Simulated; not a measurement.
The first iterations of a band of CH5FSi (8 atoms, charge 0, multiplicity 1).

The calculation used RKS PBE-D4/def2-SVP.

- movable images: 5
- climbing image: yes
- spring: 5.0 eV/Å²
- optimiser: quadratic models (default)
- start path: through a guess of the saddle point
- force threshold: 0.05 eV/Å
- iteration limit: 60
- end points: relaxed

Image 0:

```xyz
8
Properties=species:S:1:pos:R:3
Si 0.193 -0.044 0.130
H 0.556 -0.262 1.573
H 1.436 0.207 -0.678
F -0.733 1.312 0.050
C -0.770 -1.499 -0.553
H -1.685 -1.691 0.042
H -1.069 -1.324 -1.606
H -0.141 -2.414 -0.522
```

Image 6:

```xyz
8
Properties=species:S:1:pos:R:3
Si 0.004 0.248 -1.007
H 1.329 -0.390 1.562
H 1.571 -0.011 0.930
F -1.147 1.228 -0.319
C -0.842 -1.441 -0.703
H -1.372 -1.496 0.271
H -1.615 -1.557 -1.498
H -0.141 -2.296 -0.800
```

| iteration | highest image above the first end (eV) | largest band force component (eV/Å) |
| --- | --- | --- |
| 1 | 4.525 | 7.930 |
| 2 | 3.167 | 3.280 |
| 3 | 2.727 | 1.983 |
| 4 | 2.490 | 1.083 |

Problem. Does the band converge within its limit, and where does its top end?

Solution. The run converged. It ended after 12 iterations with the highest image 2.791 eV above the first end. Neighbouring images differ by up to 1.3 eV, so the band resolves the path poorly. A vibrational analysis at the climbing image gives one clearly imaginary mode, 1123i cm⁻¹: a first-order saddle point. The orbitals stay closed-shell, which can raise the energy where a bond breaks towards radicals; this wasn't checked here.

The run took 87 s on 1 thread of Arm Neoverse V2, on a shared host, peak memory 0.12 GiB.
